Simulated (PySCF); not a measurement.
A run for PySCF: R-HF/STO-3G on HF, a point of a bond scan (R = 1.248 Å).

```python
from pyscf import gto, scf, dft, mp
from pyscf.data.elements import chemcore

mol = gto.M(
    atom='''
    F    -0.00000000   -0.00000000   -0.09245145
    H     0.00000000    0.00000000    1.15564313
    ''',
    basis='sto-3g',
    charge=0, spin=0, verbose=3, max_memory=1800)
mf = scf.RHF(mol)
mf.conv_tol = 1e-8
mf.max_cycle = 100
mf.kernel()
if not mf.converged:
    mf = mf.newton().run(mf.mo_coeff, mf.mo_occ)
```

The log:

```
converged SCF energy = -98.5069418125614
```

The run converged.

Cost: around 0.06 core-seconds (rough).
